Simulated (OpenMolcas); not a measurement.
# HOF (hypofluorous acid): CCSD(T)/ANO-S-VDZ

Aim: the energy change on altering one bond length of HOF (hypofluorous acid) at CCSD(T)/ANO-S-VDZ, from 2 runs. 

Program for the calculation: OpenMolcas 26.06.

### Step 1. Starting point

HOF has 3 atoms, charge 0, and is taken as a singlet. As SMILES, `OF`. The coordinates come from a GFN2-xTB relaxation.

Bond lengths: O1–F2 1.386 Å, O1–H3 0.971 Å. Angles: F2–O1–H3 102.3°.

### Step 2. A single-point energy at CCSD(T)/ANO-S-VDZ

job.inp reads:

```
* FHO CCSD(T)
>>> EXPORT MOLCAS_PRINT=2

&GATEWAY
  Coord
  3
  angstrom
  O        0.414430      -0.197140       0.208800
  F       -0.212000       1.020440      -0.004820
  H       -0.202430      -0.823300      -0.203980
  Basis = ANO-S-VDZ
  Group = NoSym

&SEWARD

&SCF
  PrOrbitals = 1 1

&RASSCF
  FileOrb = $Project.ScfOrb
  Spin = 1
  Nactel = 0 0 0
  Inactive = 9
  Ras2 = 0
  OutOrbitals = Canonical
  OrbListing = Nothing

&MOTRA
  JobIph
  Frozen = 2

&CCSDT
  CCT
  Triples = 2
  Iterations = 50
  Extrapolation = 5 4
```

Command:

```bash
$ export MOLCAS_MEM=1860
$ pymolcas job.inp > job.log
```

The log of the run:

```text
--- Start Module: gateway ---
[...]
--- Stop Module: gateway /rc=_RC_ALL_IS_WELL_ ---
[...]
      Basis functions           20
[...]
       Convergence after  10 Iterations
[...]
::    Total SCF energy                               -174.7245884067
[...]
      Total spin, S                                     0.0000000000
[...]
      Number of active orbitals                  0
[...]
      Spin quantum number                      0.0
[...]
      Active orbitals                            0
[...]
      Number of CSFs                             1
[...]
      Number of root(s) required                 1
[...]
      Convergence after  4 iterations
[...]
      Natural orbitals and occupation numbers for root  1
      ************************************************************************************************************************
      *                                                    Final results                                                     *
      ************************************************************************************************************************
[...]
::    RASSCF root number  1 Total energy:   -174.72458841
[...]
      Total electronic charge=   18.000000
      Total            charge=   -0.000000
[...]
      Dipole Moment (debye):
      Origin of the operator (angstrom)=    0.0666    0.4279    0.0845
                   X= -1.0792E+00               Y= -2.1563E+00               Z= -8.3980E-01           Total=  2.5533E+00
      Quadrupole Moment (debye*angstrom):
[...]
--- Start Module: motra ---
[...]
      *** WARNING: Default frozen orbitals is overwritten by user input.
      *** Default values:   2
[...]
--- Stop Module: motra /rc=_RC_ALL_IS_WELL_ ---
--- Start Module: ccsdt ---
[...]
      Convergence after                    15  Iterations
      Total energy (diff) :    -174.97107599       0.00000000
[...]
 METHOD                       : CCSD+T(CCSD)+<T3(1)WT1> = CCSD(T)
[...]
       CCSD     =      -174.9710759886935
[...]
--- Stop Module: ccsdt /rc=_RC_ALL_IS_WELL_ ---
[...]
```

It took 2.1 s on 1 thread of Arm Neoverse V2, shared host; peak memory 0.37 GiB.

### Step 3. The distorted shape at the same level

job.input reads:

```
* FHO CCSD(T)
>>> EXPORT MOLCAS_PRINT=2

&GATEWAY
 COORD
 3
 angstrom
 O        0.722855       0.115935       0.415187
 F        0.096425       1.333515       0.201567
 H       -0.202430      -0.823300      -0.203980
 BASIS
 ANO-S-VDZ
 GROUP
 NoSym

&SEWARD

&SCF
 PRORBITALS
 1 1

&RASSCF
 FILEORB
 $Project.ScfOrb
 SPIN
 1
 NACTEL
 0 0 0
 INACTIVE
 9
 RAS2
 0
 OUTORBITALS
 Canonical
 ORBLISTING
 Nothing

&MOTRA
 JOBIPH
 FROZEN
 2

&CCSDT
 CCT
 TRIPLES
 2
 ITERATIONS
 50
 EXTRAPOLATION
 5 4
```

Command:

```bash
$ export MOLCAS_MEM=1860
$ pymolcas job.input > job.log
```

The log of the run:

```text
--- Start Module: gateway ---
[...]
--- Stop Module: gateway /rc=_RC_ALL_IS_WELL_ ---
[...]
      Basis functions           20
[...]
       Convergence after  10 Iterations
[...]
::    Total SCF energy                               -174.6346942216
[...]
      Total spin, S                                     0.0000000000
[...]
      Number of active orbitals                  0
[...]
      Spin quantum number                      0.0
[...]
      Active orbitals                            0
[...]
      Number of CSFs                             1
[...]
      Number of root(s) required                 1
[...]
      Convergence after  4 iterations
[...]
      Natural orbitals and occupation numbers for root  1
      ************************************************************************************************************************
      *                                                    Final results                                                     *
      ************************************************************************************************************************
[...]
::    RASSCF root number  1 Total energy:   -174.63469422
[...]
      Total electronic charge=   18.000000
      Total            charge=   -0.000000
[...]
      Dipole Moment (debye):
      Origin of the operator (angstrom)=    0.3664    0.7322    0.2851
                   X= -1.3640E+00               Y= -2.5948E+00               Z= -1.0469E+00           Total=  3.1128E+00
      Quadrupole Moment (debye*angstrom):
[...]
--- Start Module: motra ---
[...]
      *** WARNING: Default frozen orbitals is overwritten by user input.
      *** Default values:   2
[...]
--- Stop Module: motra /rc=_RC_ALL_IS_WELL_ ---
--- Start Module: ccsdt ---
[...]
      Convergence after                    16  Iterations
      Total energy (diff) :    -174.91508281      -0.00000007
[...]
 METHOD                       : CCSD+T(CCSD)+<T3(1)WT1> = CCSD(T)
[...]
       CCSD     =      -174.9150828127929
[...]
--- Stop Module: ccsdt /rc=_RC_ALL_IS_WELL_ ---
[...]
```

Wall time 2.1 s (1 thread of Arm Neoverse V2, shared host); peak memory 0.37 GiB.

### Step 4. Summary of results

At CCSD(T)/ANO-S-VDZ, 2 core orbitals frozen:

| quantity | value |
| --- | --- |
| first shape: total energy | -174.97629 Eh |
| first shape: dipole moment (mean-field density) | 2.55 D |
| first shape: HOMO energy (Hartree–Fock orbitals) | -15.24 eV |
| first shape: LUMO energy (Hartree–Fock orbitals) | 2.69 eV |
| first shape: HOMO–LUMO gap (Hartree–Fock orbitals) | 17.93 eV |
| first shape: correlation energy (2 core orbitals frozen) | -251.7 mEh |
| first shape: (T) correction | -5.22 mEh |
| distorted shape: total energy | -174.92230 Eh |
| distorted shape: dipole moment (mean-field density) | 3.11 D |
| distorted shape: HOMO energy (Hartree–Fock orbitals) | -14.75 eV |
| distorted shape: LUMO energy (Hartree–Fock orbitals) | 0.13 eV |
| distorted shape: HOMO–LUMO gap (Hartree–Fock orbitals) | 14.88 eV |
| distorted shape: correlation energy (2 core orbitals frozen) | -287.6 mEh |
| distorted shape: (T) correction | -7.22 mEh |
| energy change with the O1–H3 bond stretched from 0.971 to 1.457 Å | 1.469 eV |

With the O1–H3 bond stretched from 0.971 to 1.457 Å the energy rises by 1.47 eV (34 kcal/mol). The first shape isn't relaxed at this level, so the change isn't measured from a minimum. The triples (first shape) make up 2.1 % of the correlation energy. The triples (distorted shape) make up 2.5 % of the correlation energy.
